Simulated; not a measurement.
The input, for the program:

```yaml
crystal:
  periodic: [false, false, false]
  atoms:
    - {symbol: Sn, position_ang: [0.000000, -0.014391, 0.000000]}
    - {symbol: H, position_ang: [0.000000, 0.847453, -1.482753]}
    - {symbol: H, position_ang: [0.000000, 0.847453, 1.482753]}
basis:
  gaussian: {orbitals: def2-SVP}
correlation: {method: fic_mrcisd_q, electrons: outside_noble_gas, active_space: {window: {electrons: 4, orbitals: 8}, states: [{multiplicity: 1, weights: [1, 1, 1, 0.5]}], root: 1}}
```

```sh
$ dft run in.yaml --threads 1 --pin off --events-out ev --progress --plain --max-ram 2393MiB
```

The program prints:

```
764 factors; integrals over basis functions are off by at most 1.4e-7 eV
mean field evaluation 1: about -5835.2138 eV, gradient 6.6e0 eV
mean field evaluation 2: about -5835.2178 eV, gradient 6.6e0 eV
mean field evaluation 4: about -5835.4691 eV, gradient 5.8e-1 eV
mean field evaluation 8: about -5835.4708 eV, gradient 2.0e-3 eV
mean field -5835.47077594 eV, -214.4495955917 hartree, gradient 7.3e-7 eV, S^2 0.000000; 0 other end points of the search recorded, 0 dependent functions left out; unrestricted orbitals would lower it
reference -5835.47077594 eV, -214.4495955917 hartree; 12, 12 occupied and 24, 24 virtual orbitals, 764 factors
state -5836.49116543 eV, -214.4870942136 hartree
state -5834.89228366 eV, -214.4283363923 hartree
state -5832.59222990 eV, -214.3438109757 hartree
state -5830.39353755 eV, -214.2630105225 hartree
contracted CI cycle   1: correlation 0.00000000 eV, 0.0000000000 hartree, residual 9.38e0 eV
contracted CI cycle   2: correlation -1.59961216 eV, -0.0587846628 hartree, residual 1.94e0 eV
contracted CI cycle   3: correlation -1.67468561 eV, -0.0615435609 hartree, residual 6.51e-1 eV
contracted CI cycle   4: correlation -1.68283799 eV, -0.0618431553 hartree, residual 2.24e-1 eV
contracted CI cycle   5: correlation -1.68383086 eV, -0.0618796429 hartree, residual 7.08e-2 eV
contracted CI cycle   6: correlation -1.68392625 eV, -0.0618831482 hartree, residual 2.15e-2 eV
...
state -5836.49116543 eV, -214.4870942136 hartree; corrected -5838.24846427 eV, -214.5516737550 hartree
...
state -5834.89228366 eV, -214.4283363923 hartree; corrected -5836.65004902 eV, -214.4929330778 hartree
...
state -5832.59222990 eV, -214.3438109757 hartree; corrected -5834.36455972 eV, -214.4089428953 hartree
...
contracted CI cycle   2: correlation -2.20525076 eV, -0.0810414706 hartree, residual 2.99e0 eV
contracted CI cycle   3: correlation -2.49907381 eV, -0.0918392686 hartree, residual 1.38e0 eV
contracted CI cycle   4: correlation -2.54814542 eV, -0.0936426170 hartree, residual 4.98e-1 eV
contracted CI cycle   5: correlation -2.55413443 eV, -0.0938627089 hartree, residual 1.68e-1 eV
contracted CI cycle   6: correlation -2.55476731 eV, -0.0938859670 hartree, residual 5.76e-2 eV
contracted CI cycle   7: correlation -2.55484237 eV, -0.0938887255 hartree, residual 1.94e-2 eV
contracted CI cycle   8: correlation -2.55485054 eV, -0.0938890257 hartree, residual 6.32e-3 eV
contracted CI cycle   9: correlation -2.55485142 eV, -0.0938890578 hartree, residual 2.18e-3 eV
contracted CI cycle  10: correlation -2.55485152 eV, -0.0938890618 hartree, residual 7.46e-4 eV
contracted CI cycle  11: correlation -2.55485154 eV, -0.0938890622 hartree, residual 2.44e-4 eV
state -5830.39353755 eV, -214.2630105225 hartree; corrected -5833.52652845 eV, -214.3781458143 hartree
Total energy: -5836.65004902 eV, -214.4929330778 hartree
```

Ran on 1 thread of Arm Neoverse V1, shared host: 8 s wall, 0.2 GiB peak host memory.
